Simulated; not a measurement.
Saddle point of C2H5NS, closed shell (C₂H₅NS (CC(=N)S) → C₂H₅NS (C=C(N)S); bonds formed: H1–N5; bonds broken: H1–C2), PBE0-D4/def2-TZVP structure:

```xyz
9
angstrom
H -1.2471 -0.3463 -0.8151
C 0.0428 -1.0317 -0.3808
C -0.0808 0.2597 0.2213
S 0.8573 1.0347 1.4626
N -1.1606 0.8181 -0.2806
H 0.4373 -1.8712 0.1858
H 0.4447 -0.9638 -1.3915
H 1.9471 0.2650 1.3284
H -1.2408 1.8354 -0.3302
```

Energies are electronic, without zero-point energy. Barriers and step energies count from the start structure reached by relaxing down the imaginary mode; all methods use the PBE0-D4 structures, on which another method's saddle can fall below an end. Basis: def2-TZVPP, with def2-QZVPP for the basis limit; cores frozen in the correlated methods. B3LYP uses VWN-RPA correlation. Extrapolation: Hartree–Fock as exp(−7.88 √X), correlation as X^−2.97.

```tsv
method	barrier (eV)	step energy (eV)
SPW92	?	0.217
PBE-D4	2.489	0.332
BLYP-D4	?	0.351
r2SCAN-D4	2.674	0.343
B97M-V	2.813	0.371
PBE0-D4	2.699	0.302
B3LYP-D4	2.795	0.319
r2SCAN0-D4	2.809	0.307
BHLYP-D4	3.053	0.298
CAM-B3LYP-D4	2.862	0.298
wB97X-V	2.899	0.344
wB97M-V	2.823	0.314
B2PLYP	2.831	0.341
PBE-QIDH	2.832	0.313
RPA on PBE	?	0.407
HF	3.513	0.351
MP2	2.789	0.337
CCSD	3.024	0.356
CCSD(T)	2.897	0.368
```

Question: Fill in the withheld barriers. (An estimate is asked for; the value comes from the calculation.)

Answer: The calculation gives: RPA on PBE 2.871; SPW92 2.256; BLYP-D4 2.640 eV. Each is the energy of the saddle less that of the start structure, by the same method.

For comparison, the barrier by CCSD(T) at an estimated basis limit (MP2 extrapolated from triple and quadruple zeta, plus CCSD(T) − MP2 in triple zeta) is 2.877 eV.

No T1 diagnostic of these runs exceeds 0.017.

For scale, one of the runs: CCSD(T)/def2-TZVPP, 205 basis functions, launched by `dft run in.yaml --threads 4 --pin off --events-out ev --progress --plain --max-ram 9574MiB`. The run took 53 s on 4 CPU threads of an Arm Neoverse V1 (shared host), with 2.6 GiB of host memory at its peak.
